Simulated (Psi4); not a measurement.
# SCAN/cc-pVDZ (sweep point 1) run of AlH3O (AlH2(OH))

Aim: the vertical singlet–triplet gap of AlH3O (AlH2(OH)) at SCAN/cc-pVDZ (sweep point 1), from 2 runs. 

The calculation is run with Psi4 1.11.

## (1) The system as given

AlH3O: 5 atoms, total charge 0, spin state singlet. As SMILES, `[H][Al]([H])[OH]`. Geometry: a GFN2-xTB relaxation, a rough one for these elements and not checked as a minimum.

Bond lengths: Al1–O4 1.636 Å, Al1–H2 1.532 Å, Al1–H3 1.531 Å, O4–H5 0.949 Å. Angles: Al1–O4–H5 179.6°, H2–Al1–O4 120.0°, H3–Al1–O4 120.0°, H2–Al1–H3 120.0°.

## (2) The energy at SCAN/cc-pVDZ (sweep point 1)

File run.py:

```python
import psi4

psi4.set_memory('1600 MB')
psi4.set_num_threads(1)
psi4.set_output_file('run.log', False)

molecule = psi4.geometry("""
0 1
Al     0.51357087     0.85249325    -0.20649037
H      3.39957950     0.78845043    -0.41834757
H     -0.90899606     3.34294441    -0.58923550
O     -1.04964838    -1.73860473     0.42832532
H     -1.95450594    -3.24528337     0.78574812
units au
symmetry c1
""")

psi4.set_options({
    'basis': 'cc-pVDZ',
    'puream': True,
    'scf_type': 'pk',
    'dft_radial_points': 99,
    'dft_spherical_points': 590,
})

e = psi4.energy("SCAN")
print(f'SCAN energy: {e:.10f} Eh')
```

The run is started by

```console
python run.py
```

run.log:

```text
[...]
  Running in c1 symmetry.
[...]
  Nuclear repulsion =   53.319648531384388
[...]
  Multiplicity = 1
[...]
  Nalpha       = 12
  Nbeta        = 12
[...]
    Number of basis functions: 47
[...]
   @RKS iter   1:  -319.22218045557128   -2.84854e-01   1.63625e-02 DIIS/ADIIS
[...]
   @RKS iter   8:  -319.45269855560412   -5.23539e-09   1.84187e-07 DIIS
[...]
    Orbital Energies [Eh]
    ---------------------
    Doubly Occupied:
       1A    -55.753896     2A    -18.941434     3A     -4.074755
       4A     -2.615677     5A     -2.609877     6A     -2.606326
       7A     -0.939852     8A     -0.502663     9A     -0.343291
      10A     -0.302700    11A     -0.293321    12A     -0.248145
[...]
  @RKS Final Energy:  -319.45269855560412
   => Energetics <=
    Nuclear Repulsion Energy =             53.3196485313843880
    One-Electron Energy =                -548.8383822885949712
    Two-Electron Energy =                 204.4983589849769885
    DFT Exchange-Correlation Energy =     -28.4323237833705242
    Empirical Dispersion Energy =           0.0000000000000000
    VV10 Nonlocal Energy =                  0.0000000000000000
    Total Energy =                       -319.4526985556041154
[...]
 Multipole Moments:
 ------------------------------------------------------------------------------------
     Multipole            Electronic (a.u.)      Nuclear  (a.u.)        Total (a.u.)
 ------------------------------------------------------------------------------------
 L = 1.  Multiply by 2.5417464519 to convert [e a0] to [Debye]
 Dipole X            :         -0.3431245            0.0632259           -0.2798986
 Dipole Y            :         -0.5685620            0.1018853           -0.4666767
 Dipole Z            :          0.1407204           -0.0305793            0.1101411
 Magnitude           :                                                    0.5552129
[...]
```

Standard output:

```text
SCAN energy: -319.4526985556 Eh
```

It took 9 s on 1 thread of Intel Xeon Platinum 8488C (Sapphire Rapids), shared host; peak memory 1.2 GiB.

## (3) The triplet at the same level

File job.py:

```python
import psi4

psi4.set_memory('1600 MB')
psi4.set_num_threads(1)
psi4.set_output_file('run.log', False)

molecule = psi4.geometry("""
0 3
Al     0.51357087     0.85249325    -0.20649037
H      3.39957950     0.78845043    -0.41834757
H     -0.90899606     3.34294441    -0.58923550
O     -1.04964838    -1.73860473     0.42832532
H     -1.95450594    -3.24528337     0.78574812
units au
symmetry c1
""")

psi4.set_options({
    'basis': 'cc-pVDZ',
    'reference': 'uks',
    'puream': True,
    'scf_type': 'pk',
    'dft_radial_points': 99,
    'dft_spherical_points': 590,
    'maxiter': 150,
})

e, wfn = psi4.energy("scan", return_wfn=True)
print(f'scan energy: {e:.10f} Eh')
```

The run is started by

```console
python job.py
```

run.log:

```text
[...]
  Running in c1 symmetry.
[...]
  Nuclear repulsion =   53.319648531384388
[...]
  Multiplicity = 3
[...]
  Nalpha       = 13
  Nbeta        = 11
[...]
    Number of basis functions: 47
[...]
   @UKS iter   1:  -319.02764681797089   -9.03205e-02   1.64737e-02 DIIS/ADIIS
[...]
   @UKS iter  11:  -319.27052540408300   -5.46398e-08   3.30645e-07 DIIS
[...]
   @S^2 Observed:                2.006868806E+00
[...]
    Orbital Energies [Eh]
    ---------------------
    Alpha Occupied:
       1A    -55.755827     2A    -18.999396     3A     -4.080339
       4A     -2.616788     5A     -2.616683     6A     -2.616298
       7A     -0.994385     8A     -0.544110     9A     -0.412362
      10A     -0.371837    11A     -0.334675    12A     -0.328937
      13A     -0.093274
    Alpha Virtual:
      14A     -0.024984    15A      0.023897    16A      0.090694
      17A      0.097594    18A      0.147989    19A      0.207686
      20A      0.207762    21A      0.208636    22A      0.255899
      23A      0.308835    24A      0.373745    25A      0.381402
[...]
  @UKS Final Energy:  -319.27052540408300
   => Energetics <=
    Nuclear Repulsion Energy =             53.3196485313843880
    One-Electron Energy =                -548.0919196129153761
    Two-Electron Energy =                 203.8283374635001337
    DFT Exchange-Correlation Energy =     -28.3265917860521164
    Empirical Dispersion Energy =           0.0000000000000000
    VV10 Nonlocal Energy =                  0.0000000000000000
    Total Energy =                       -319.2705254040830027
[...]
 Multipole Moments:
 ------------------------------------------------------------------------------------
     Multipole            Electronic (a.u.)      Nuclear  (a.u.)        Total (a.u.)
 ------------------------------------------------------------------------------------
 L = 1.  Multiply by 2.5417464519 to convert [e a0] to [Debye]
 Dipole X            :         -0.4045968            0.0632259           -0.3413709
 Dipole Y            :         -0.6716303            0.1018853           -0.5697450
 Dipole Z            :          0.1653841           -0.0305793            0.1348048
 Magnitude           :                                                    0.6777284
[...]
```

The script printed:

```text
scan energy: -319.2705254041 Eh
```

Wall time 15 s (1 thread of Intel Xeon Platinum 8488C (Sapphire Rapids), shared host); peak memory 1.2 GiB.

## (4) What came out

Level: SCAN/cc-pVDZ (sweep point 1).

| quantity | value |
| --- | --- |
| singlet: total energy | -319.45270 Eh |
| singlet: dipole moment | 1.41 D |
| singlet: HOMO energy | -6.75 eV |
| singlet: LUMO energy | -1.07 eV |
| singlet: HOMO–LUMO gap | 5.68 eV |
| triplet: total energy | -319.27053 Eh |
| triplet: dipole moment | 1.72 D |
| triplet: HOMO energy (highest over α and β) | -2.54 eV |
| triplet: ⟨S²⟩ | 2.007 |
| vertical energy of the triplet above the singlet | 4.957 eV |

In words: At this shape the triplet lies 4.96 eV (478 kJ/mol) above the singlet.
